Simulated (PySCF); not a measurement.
# PH3: NMR shifts at several levels of theory

How much do the NMR shifts of PH3 (`P`) depend on the level of theory, and what does each level cost?

Computed with PySCF 2.14.0, with density-fitted response routines of our own, on a single molecule in the gas phase. Atoms are numbered from 0 throughout.

**1. The starting structure**

4 atoms, charge 0, multiplicity 1; geometry from: GFN2-xTB.

Bonds of the start (Å): P0–H1 1.39, P0–H2 1.39, P0–H3 1.39.

**2. Nuclear shieldings: PW91/STO-3G**

Job settings and geometry (Å):

```
{"job": {"kind": "nmr", "xc": "PW91", "basis": "STO-3G", "pop": false}, "charge": 0, "multiplicity": 1}
P     -0.001477     0.003466     0.570380
H     -0.558658     1.008622    -0.205648
H      1.158342    -0.016325    -0.189555
H     -0.587973    -0.990990    -0.198030
```

Level: GIAO PW91/STO-3G NMR shielding, non-relativistic, gas phase.

Run with:

```
$ OMP_NUM_THREADS=1 python probes_run.py task.json out
```

This one command runs all jobs of the session in turn.

The program printed:

```text
coarse grid: 3488 points
cycle   1  E = -339.2390960289  dE = -2.749e-01  |g| = 6.213e-02  |ddm| = 1.977e+00
cycle   2  E = -339.2399186045  dE = -8.226e-04  |g| = 5.409e-02  |ddm| = 2.600e-01
cycle   3  E = -339.2411947779  dE = -1.276e-03  |g| = 5.973e-03  |ddm| = 1.091e-01
cycle   4  E = -339.2412073606  dE = -1.258e-05  |g| = 3.480e-05  |ddm| = 9.139e-03
cycle   5  E = -339.2412073613  dE = -6.568e-10  |g| = 2.900e-06  |ddm| = 8.277e-05
final grid: 28048 points
cycle   6  E = -339.2232830932  dE = -2.747e-07  |g| = 1.552e-03  |ddm| = 5.353e-03
cycle   7  E = -339.2232830401  dE =  5.308e-08  |g| = 1.589e-03  |ddm| = 5.526e-03
cycle   8  E = -339.2232840999  dE = -1.060e-06  |g| = 6.417e-06  |ddm| = 2.826e-03
cycle   9  E = -339.2232840999  dE = -1.887e-11  |g| = 2.535e-06  |ddm| = 2.107e-05
converged SCF energy = -339.2232840999

GIAO shielding tensors (ppm)
atom      isotropic    diamagn.    paramagn.     s11        s22        s33       span
  0 P      716.758     954.117    -237.359    715.210    717.511    717.553      2.343
  1 H       32.820      32.385       0.435     28.212     29.661     40.587     12.376
  2 H       32.820      32.384       0.436     28.212     29.661     40.587     12.376
  3 H       32.818      32.384       0.434     28.210     29.659     40.585     12.375
```

Run time: 0.2 s. Hardware: 1 thread, shared host.

Shifts follow as δ = σ(reference) − σ, with reference shieldings (ppm) from runs at the same level and on the same kind of geometry: 1H TMS 32.96, 31P PH3 716.8. The references are single molecules in the gas phase, so shifts against H2O, NH3, PH3, H3PO4 or CFCl3 are not on the usual liquid scales and can be off by tens of ppm. This molecule is itself the reference for 31P, where its shift is zero by definition. Atoms listed in one row are averaged.

| atoms | environment | σ (ppm) | δ (ppm) |
| --- | --- | --- | --- |
| H1, H2, H3 | hydrogen on a phosphorus | 32.82 | 0.14 |
| P0 | phosphorus bonded to 3 H | 716.8 | 0.0 |

**3. NMR shieldings: HF/6-31G**

Job settings and geometry (Å):

```
{"job": {"kind": "nmr", "xc": "HF", "basis": "6-31G", "pop": false}, "charge": 0, "multiplicity": 1}
P     -0.001477     0.003466     0.570380
H     -0.558658     1.008622    -0.205648
H      1.158342    -0.016325    -0.189555
H     -0.587973    -0.990990    -0.198030
```

With the program's defaults for keys left out, this is: GIAO HF/6-31G NMR shielding, non-relativistic, gas phase.

The program printed:

```text
final grid: 28048 points
cycle   1  E = -342.3811409515  dE = -1.594e-01  |g| = 1.348e-01  |ddm| = 1.478e+00
cycle   2  E = -342.3922268104  dE = -1.109e-02  |g| = 2.659e-02  |ddm| = 2.824e-01
cycle   3  E = -342.3927767159  dE = -5.499e-04  |g| = 5.746e-03  |ddm| = 1.001e-01
cycle   4  E = -342.3928057366  dE = -2.902e-05  |g| = 1.341e-03  |ddm| = 2.588e-02
cycle   5  E = -342.3928072233  dE = -1.487e-06  |g| = 2.977e-04  |ddm| = 4.838e-03
cycle   6  E = -342.3928073128  dE = -8.945e-08  |g| = 3.035e-05  |ddm| = 1.219e-03
cycle   7  E = -342.3928073135  dE = -7.586e-10  |g| = 3.065e-06  |ddm| = 1.667e-04
converged SCF energy = -342.3928073135

GIAO shielding tensors (ppm)
atom      isotropic    diamagn.    paramagn.     s11        s22        s33       span
  0 P      686.000     965.721    -279.721    654.864    701.550    701.587     46.723
  1 H       32.200      31.253       0.947     27.393     29.079     40.128     12.736
  2 H       32.199      31.252       0.947     27.392     29.078     40.128     12.736
  3 H       32.197      31.250       0.947     27.390     29.077     40.125     12.734
```

Run time: 0.1 s. Hardware: 1 thread, shared host.

Key values: δ P0 0.0, H1 1.49 ppm (means over like atoms).

**4. Shielding tensors: LDA/6-31G**

Job settings and geometry (Å):

```
{"job": {"kind": "nmr", "xc": "LDA", "basis": "6-31G", "pop": false}, "charge": 0, "multiplicity": 1}
P     -0.001477     0.003466     0.570380
H     -0.558658     1.008622    -0.205648
H      1.158342    -0.016325    -0.189555
H     -0.587973    -0.990990    -0.198030
```

Method: GIAO LDA/6-31G NMR shielding, non-relativistic, gas phase.

The program printed:

```text
coarse grid: 3488 points
cycle   1  E = -341.7821934036  dE = -6.963e-02  |g| = 1.430e-01  |ddm| = 1.570e+00
cycle   2  E = -341.7786797726  dE =  3.514e-03  |g| = 1.809e-01  |ddm| = 5.636e-01
cycle   3  E = -341.7920249027  dE = -1.335e-02  |g| = 4.781e-03  |ddm| = 2.808e-01
cycle   4  E = -341.7920360126  dE = -1.111e-05  |g| = 2.368e-04  |ddm| = 1.057e-02
cycle   5  E = -341.7920360386  dE = -2.605e-08  |g| = 4.813e-05  |ddm| = 6.214e-04
final grid: 28048 points
cycle   6  E = -341.7741957251  dE = -2.029e-07  |g| = 1.234e-04  |ddm| = 3.563e-03
cycle   7  E = -341.7741957265  dE = -1.379e-09  |g| = 1.080e-04  |ddm| = 4.345e-04
cycle   8  E = -341.7741957315  dE = -5.036e-09  |g| = 2.345e-05  |ddm| = 2.173e-04
cycle   9  E = -341.7741957317  dE = -1.937e-10  |g| = 3.387e-06  |ddm| = 4.467e-05
converged SCF energy = -341.7741957317

GIAO shielding tensors (ppm)
atom      isotropic    diamagn.    paramagn.     s11        s22        s33       span
  0 P      651.552     967.302    -315.750    608.224    673.196    673.235     65.012
  1 H       31.164      30.123       1.040     26.294     27.675     39.522     13.227
  2 H       31.163      30.123       1.041     26.294     27.674     39.521     13.227
  3 H       31.161      30.120       1.041     26.292     27.673     39.518     13.226
```

Run time: 0.2 s. Hardware: 1 thread, shared host.

Key values: δ P0 0.0, H1 1.35 ppm (means over like atoms).

**5. NMR shieldings: PBE/6-31G**

Job settings and geometry (Å):

```
{"job": {"kind": "nmr", "xc": "PBE", "basis": "6-31G", "pop": false}, "charge": 0, "multiplicity": 1}
P     -0.001477     0.003466     0.570380
H     -0.558658     1.008622    -0.205648
H      1.158342    -0.016325    -0.189555
H     -0.587973    -0.990990    -0.198030
```

Level: GIAO PBE/6-31G NMR shielding, non-relativistic, gas phase.

The program printed:

```text
coarse grid: 3488 points
cycle   1  E = -342.9248336327  dE = -7.593e-02  |g| = 1.163e-01  |ddm| = 1.580e+00
cycle   2  E = -342.9233237156  dE =  1.510e-03  |g| = 1.417e-01  |ddm| = 4.631e-01
cycle   3  E = -342.9315243086  dE = -8.201e-03  |g| = 3.490e-03  |ddm| = 2.216e-01
cycle   4  E = -342.9315302922  dE = -5.984e-06  |g| = 2.348e-04  |ddm| = 8.598e-03
final grid: 28048 points
cycle   5  E = -342.9079616568  dE = -1.179e-06  |g| = 2.297e-03  |ddm| = 1.116e-02
cycle   6  E = -342.9079608387  dE =  8.181e-07  |g| = 2.718e-03  |ddm| = 7.994e-03
cycle   7  E = -342.9079637659  dE = -2.927e-06  |g| = 4.288e-05  |ddm| = 4.265e-03
cycle   8  E = -342.9079637669  dE = -1.023e-09  |g| = 5.407e-06  |ddm| = 1.131e-04
cycle   9  E = -342.9079637669  dE = -1.336e-11  |g| = 1.496e-06  |ddm| = 1.280e-05
converged SCF energy = -342.9079637669

GIAO shielding tensors (ppm)
atom      isotropic    diamagn.    paramagn.     s11        s22        s33       span
  0 P      641.192     967.001    -325.809    602.129    660.703    660.742     58.613
  1 H       31.574      30.626       0.948     26.804     28.249     39.669     12.866
  2 H       31.574      30.626       0.948     26.803     28.249     39.669     12.865
  3 H       31.571      30.623       0.948     26.802     28.247     39.666     12.864
```

Run time: 0.3 s. Hardware: 1 thread, shared host.

Key values: δ P0 0.0, H1 1.36 ppm (means over like atoms).

**6. NMR shieldings: BLYP/6-31G**

Job settings and geometry (Å):

```
{"job": {"kind": "nmr", "xc": "BLYP", "basis": "6-31G", "pop": false}, "charge": 0, "multiplicity": 1}
P     -0.001477     0.003466     0.570380
H     -0.558658     1.008622    -0.205648
H      1.158342    -0.016325    -0.189555
H     -0.587973    -0.990990    -0.198030
```

With the program's defaults for keys left out, this is: GIAO BLYP/6-31G NMR shielding, non-relativistic, gas phase.

The program printed:

```text
coarse grid: 3488 points
cycle   1  E = -343.0861683745  dE = -7.679e-02  |g| = 1.103e-01  |ddm| = 1.597e+00
cycle   2  E = -343.0849297297  dE =  1.239e-03  |g| = 1.325e-01  |ddm| = 4.437e-01
cycle   3  E = -343.0921595659  dE = -7.230e-03  |g| = 3.549e-03  |ddm| = 2.140e-01
cycle   4  E = -343.0921647780  dE = -5.212e-06  |g| = 6.102e-04  |ddm| = 8.312e-03
final grid: 28048 points
cycle   5  E = -343.0658044238  dE = -3.652e-07  |g| = 3.718e-04  |ddm| = 4.962e-03
cycle   6  E = -343.0658044361  dE = -1.233e-08  |g| = 2.932e-04  |ddm| = 1.199e-03
cycle   7  E = -343.0658044671  dE = -3.094e-08  |g| = 6.299e-05  |ddm| = 5.837e-04
cycle   8  E = -343.0658044688  dE = -1.770e-09  |g| = 3.384e-06  |ddm| = 1.022e-04
cycle   9  E = -343.0658044689  dE = -5.571e-12  |g| = 8.870e-07  |ddm| = 9.349e-06
converged SCF energy = -343.0658044689

GIAO shielding tensors (ppm)
atom      isotropic    diamagn.    paramagn.     s11        s22        s33       span
  0 P      631.268     966.556    -335.288    595.321    649.222    649.262     53.940
  1 H       31.822      30.955       0.867     27.145     28.647     39.675     12.529
  2 H       31.822      30.954       0.868     27.145     28.647     39.674     12.529
  3 H       31.820      30.952       0.868     27.143     28.645     39.671     12.528
```

It took 0.3 s on 1 thread, shared host.

Key values: δ P0 0.0, H1 1.26 ppm (means over like atoms).

**7. Shielding tensors: BP86/6-31G**

Job settings and geometry (Å):

```
{"job": {"kind": "nmr", "xc": "BP86", "basis": "6-31G", "pop": false}, "charge": 0, "multiplicity": 1}
P     -0.001477     0.003466     0.570380
H     -0.558658     1.008622    -0.205648
H      1.158342    -0.016325    -0.189555
H     -0.587973    -0.990990    -0.198030
```

Level: GIAO BP86/6-31G NMR shielding, non-relativistic, gas phase.

The program printed:

```text
coarse grid: 3488 points
cycle   1  E = -343.1328762077  dE = -7.586e-02  |g| = 1.131e-01  |ddm| = 1.584e+00
cycle   2  E = -343.1315899417  dE =  1.286e-03  |g| = 1.369e-01  |ddm| = 4.528e-01
cycle   3  E = -343.1392684854  dE = -7.679e-03  |g| = 3.379e-03  |ddm| = 2.155e-01
cycle   4  E = -343.1392738941  dE = -5.409e-06  |g| = 2.258e-04  |ddm| = 7.985e-03
final grid: 28048 points
cycle   5  E = -343.1154640627  dE = -8.502e-07  |g| = 1.487e-03  |ddm| = 8.178e-03
cycle   6  E = -343.1154637373  dE =  3.254e-07  |g| = 1.740e-03  |ddm| = 5.236e-03
cycle   7  E = -343.1154649415  dE = -1.204e-06  |g| = 3.488e-05  |ddm| = 2.759e-03
cycle   8  E = -343.1154649422  dE = -6.746e-10  |g| = 3.398e-06  |ddm| = 8.589e-05
converged SCF energy = -343.1154649422

GIAO shielding tensors (ppm)
atom      isotropic    diamagn.    paramagn.     s11        s22        s33       span
  0 P      637.338     966.878    -329.540    599.028    656.473    656.513     57.484
  1 H       31.629      30.675       0.954     26.884     28.351     39.651     12.768
  2 H       31.628      30.674       0.954     26.883     28.350     39.651     12.767
  3 H       31.626      30.672       0.955     26.882     28.349     39.648     12.766
```

Wall time 0.3 s (1 thread, shared host).

Key values: δ P0 0.0, H1 1.35 ppm (means over like atoms).

(Part 1 of 2 ends here.)
